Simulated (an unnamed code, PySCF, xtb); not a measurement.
Dimer: NH3 (SMILES N) (first 4 atoms) with C2H4 (SMILES C=C); geometry from B3LYP-D3(BJ)/def2-TZVP, rigid monomers moved along the line of their centres of mass till N1···H10 is 3.49 Å.
(charge 0, multiplicity 1):
```xyz
10

N      0.123    -0.087    -0.166
H      0.329     0.708    -0.760
H      0.724    -0.849    -0.460
H     -0.833    -0.365    -0.354
C     -0.474    -0.270     5.141
C      0.321     0.464     4.373
H     -1.165    -0.989     4.716
H     -0.469    -0.185     6.221
H      1.009     1.181     4.807
H      0.314     0.375     3.292
```

Monomers are frozen at their geometry in the pair; levels with a basis set take the counterpoise correction. Rows marked so take none.

Rows in 3-21G, 6-31G* carry no dispersion term and start afresh at each structure (6-31G* with six Cartesian d functions).

Run with the unnamed code (Gaussian basis) for Hartree–Fock, density functionals and correlated methods; PySCF for 3-21G rows, 6-31G* rows; xtb for the GFN methods.

Task: One of these levels gives -3.9 kJ/mol for the interaction energy. Which?
(A) B3LYP/3-21G (no counterpoise)
(B) BP86/6-31G* (no counterpoise)
(C) GFN-FF
(D) HF/aug-cc-pVDZ

Result: B, BP86/6-31G* (no counterpoise). The others give -0.1 (GFN-FF), -2.1 (HF/aug-cc-pVDZ), -5.4 (B3LYP/3-21G (no counterpoise))

The unnamed code is a first-principles code.
